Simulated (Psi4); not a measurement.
# C3HF3 (3,3,3-trifluoroprop-1-yne): CAM-B3LYP/cc-pVDZ

What is the energy change on altering one bond length of C3HF3 (3,3,3-trifluoroprop-1-yne) at CAM-B3LYP/cc-pVDZ? 

Program for the calculation: Psi4 1.11.

## Step 1: Starting point

The species is C3HF3 (7 atoms), meant as a singlet with charge 0. As SMILES, `C#CC(F)(F)F`. Geometry: relaxed at PBE0-D4/def2-TZVP.

Bond lengths: C1–C2 1.195 Å, C2–C3 1.461 Å, C3–F4 1.335 Å, C3–F5 1.335 Å, C3–F6 1.335 Å, C1–H7 1.066 Å. Angles: C1–C2–C3 180.0°, C2–C3–F4 111.2°, C2–C3–F5 111.2°, C2–C3–F6 111.2°, F4–C3–F5 107.7°, F4–C3–F6 107.7°, F5–C3–F6 107.7°, C2–C1–H7 180.0°.

## Step 2: The energy at CAM-B3LYP/cc-pVDZ

job.json reads:

```json
{
 "schema_name": "qcschema_input",
 "schema_version": 1,
 "molecule": {
  "schema_name": "qcschema_molecule",
  "schema_version": 2,
  "symbols": ["C", "C", "C", "F", "F", "F", "H"],
  "geometry": [2.34348716, -2.31361059, 0.10746872, 0.73672863, -0.72728, 0.03369382, -1.22732043, 1.21167349, -0.05629494, -3.45785866, 0.22174046, -0.69609952, -0.66833944, 2.99863631, -1.74712739, -1.50229447, 2.33628731, 2.1851848, 3.77561611, -3.72744699, 0.1731745],
  "molecular_charge": 0,
  "molecular_multiplicity": 1,
  "fix_symmetry": "c1",
  "fix_com": true,
  "fix_orientation": true
 },
 "driver": "energy",
 "model": {
  "method": "cam-b3lyp",
  "basis": "cc-pVDZ"
 },
 "keywords": {
  "puream": true,
  "e_convergence": 1e-09,
  "d_convergence": 1e-08,
  "scf_type": "pk",
  "dft_radial_points": 99,
  "dft_spherical_points": 590
 }
}
```

The run is started by

```console
$ psi4 --qcschema job.json -n 1 --memory 2200MB
```

stdout:

```text
[...]
  Running in c1 symmetry.
[...]
  Nuclear repulsion =  231.021486260133770
[...]
  Multiplicity = 1
[...]
  Nalpha       = 23
  Nbeta        = 23
[...]
    Number of basis functions: 89
[...]
   @RKS iter   1:  -414.11054764090119   -4.64743e-01   6.63937e-03 ADIIS/DIIS
[...]
   @RKS iter  10:  -414.25931106161306   -1.89289e-11   5.59895e-09 DIIS
[...]
    Orbital Energies [Eh]
    ---------------------
    Doubly Occupied:
       1A    -24.811337     2A    -24.811312     3A    -24.811312
       4A    -10.534212     5A    -10.305245     6A    -10.297152
       7A     -1.412081     8A     -1.316823     9A     -1.316822
      10A     -0.893500    11A     -0.807246    12A     -0.711839
      13A     -0.675874    14A     -0.675874    15A     -0.622613
      16A     -0.545837    17A     -0.545836    18A     -0.507100
      19A     -0.507100    20A     -0.491906    21A     -0.482276
      22A     -0.385574    23A     -0.385573
[...]
  @RKS Final Energy:  -414.25931106161306
   => Energetics <=
    Nuclear Repulsion Energy =            231.0214862601337700
    One-Electron Energy =               -1030.4940151081730164
    Two-Electron Energy =                 420.6759734579903238
    DFT Exchange-Correlation Energy =     -35.4627556715641248
    Empirical Dispersion Energy =           0.0000000000000000
    VV10 Nonlocal Energy =                  0.0000000000000000
    Total Energy =                       -414.2593110616130616
[...]
 Multipole Moments:
 ------------------------------------------------------------------------------------
     Multipole            Electronic (a.u.)      Nuclear  (a.u.)        Total (a.u.)
 ------------------------------------------------------------------------------------
 L = 1.  Multiply by 2.5417464519 to convert [e a0] to [Debye]
 Dipole X            :         36.3847463          -35.7634449            0.6213014
 Dipole Y            :        -35.9205945           35.3072271           -0.6133674
 Dipole Z            :          1.6684921           -1.6399989            0.0284932
 Magnitude           :                                                    0.8735255
[...]
```

The result, in JSON:

```text
{
 "driver": "energy",
 "model": {
  "method": "cam-b3lyp",
  "basis": "cc-pVDZ"
 },
 "success": true,
 "return_result": -414.25931106161306,
 "properties": {
  "calcinfo_nbasis": 89,
  "calcinfo_nmo": 89,
  "calcinfo_nalpha": 23,
  "calcinfo_nbeta": 23,
  "calcinfo_natom": 7,
  "nuclear_repulsion_energy": 231.02148626013377,
  "return_energy": -414.25931106161306,
  "scf_one_electron_energy": -1030.494015108173,
  "scf_two_electron_energy": 420.6759734579903,
  "scf_xc_energy": -35.462755671564125,
  "scf_dipole_moment": [0.621301426932007, -0.6133673834935038, 0.028493164322874964],
  "scf_total_energy": -414.25931106161306,
  "scf_iterations": 10
 }
}
```

It took 17 s on 1 thread of Intel Xeon Platinum 8488C (Sapphire Rapids), shared host; peak memory 1.3 GiB.

## Step 3: The distorted shape at the same level

c3hf3.in reads:

```
memory 2200 mb

molecule geom {
  0 1
  C      1.283771    -1.402836    -0.298953
  C      0.433511    -0.563386    -0.337993
  C     -0.605819     0.462664    -0.385613
  F     -1.786169    -0.061186    -0.724183
  F     -0.310019     1.408284    -1.280363
  F     -0.794980     1.236310     1.156350
  H      2.041621    -2.151006    -0.264183
  symmetry c1
}

set puream true
set e_convergence 1e-09
set d_convergence 1e-08
set scf_type pk
set dft_radial_points 99
set dft_spherical_points 590

result, w = energy("cam-b3lyp/cc-pVDZ", return_wfn=True)
oeprop(w, "MULLIKEN_CHARGES", "MAYER_INDICES", "WIBERG_LOWDIN_INDICES", title="CAM-B3LYP")
```

The run is started by

```console
$ psi4 c3hf3.in c3hf3.out -n 1
```

c3hf3.out:

```text
[...]
  Running in c1 symmetry.
[...]
  Nuclear repulsion =  218.459156736790419
[...]
  Multiplicity = 1
[...]
  Nalpha       = 23
  Nbeta        = 23
[...]
    Number of basis functions: 89
[...]
   @RKS iter   1:  -414.01837300166801   -7.89674e-01   7.30945e-03 ADIIS/DIIS
[...]
   @RKS iter  13:  -414.20190314633419   -1.25056e-12   2.86330e-09 DIIS
[...]
    Orbital Energies [Eh]
    ---------------------
    Doubly Occupied:
       1A    -24.842622     2A    -24.842607     3A    -24.744038
       4A    -10.554524     5A    -10.323059     6A    -10.316389
       7A     -1.406955     8A     -1.339097     9A     -1.190808
      10A     -0.908656    11A     -0.820148    12A     -0.710346
      13A     -0.679477    14A     -0.639190    15A     -0.634616
      16A     -0.546120    17A     -0.540495    18A     -0.521493
      19A     -0.469588    20A     -0.439389    21A     -0.435245
      22A     -0.400198    23A     -0.397094
[...]
  @RKS Final Energy:  -414.20190314633419
   => Energetics <=
    Nuclear Repulsion Energy =            218.4591567367904190
    One-Electron Energy =               -1005.6408893840238079
    Two-Electron Energy =                 408.3192284983051650
    DFT Exchange-Correlation Energy =     -35.3393989974059721
    Empirical Dispersion Energy =           0.0000000000000000
    VV10 Nonlocal Energy =                  0.0000000000000000
    Total Energy =                       -414.2019031463341889
[...]
 Multipole Moments:
 ------------------------------------------------------------------------------------
     Multipole            Electronic (a.u.)      Nuclear  (a.u.)        Total (a.u.)
 ------------------------------------------------------------------------------------
 L = 1.  Multiply by 2.5417464519 to convert [e a0] to [Debye]
 Dipole X            :         -3.0788308            3.8454341            0.7666033
 Dipole Y            :          2.8954356           -3.8723206           -0.9768849
 Dipole Z            :         -0.5219202           -0.0243606           -0.5462808
 Magnitude           :                                                    1.3566162
[...]
  Mulliken Charges: (a.u.)
   Center  Symbol    Alpha    Beta     Spin     Total
       1     C     3.14142  3.14142  0.00000 -0.28285
       2     C     2.79367  2.79367  0.00000  0.41265
       3     C     2.81747  2.81747  0.00000  0.36506
       4     F     4.55148  4.55148  0.00000 -0.10296
       5     F     4.55148  4.55148  0.00000 -0.10296
       6     F     4.65352  4.65352  0.00000 -0.30704
       7     H     0.49096  0.49096  0.00000  0.01808
   Total alpha = 23.00000, Total beta = 23.00000, Total charge =  0.00000
  Mayer Bond Indices:
[...]
```

Wall time 19 s (1 thread of Intel Xeon Platinum 8488C (Sapphire Rapids), shared host); peak memory 1.2 GiB.

## Step 4: Outcome

At CAM-B3LYP/cc-pVDZ:

```
                                                         quantity          value
                                        first shape: total energy  -414.25931 Eh
                                       first shape: dipole moment         2.22 D
                                         first shape: HOMO energy      -10.49 eV
                                         first shape: LUMO energy        1.34 eV
                                       first shape: HOMO–LUMO gap       11.83 eV
                                    distorted shape: total energy  -414.20190 Eh
                                   distorted shape: dipole moment         3.45 D
                                     distorted shape: HOMO energy      -10.81 eV
                                     distorted shape: LUMO energy       -0.63 eV
                                   distorted shape: HOMO–LUMO gap       10.18 eV
energy change with the C3–F6 bond stretched from 1.335 to 1.735 Å       1.562 eV
```

What this shows: With the C3–F6 bond stretched from 1.335 to 1.735 Å the energy rises by 1.56 eV (151 kJ/mol). The first shape isn't relaxed at this level, so the change isn't measured from a minimum.
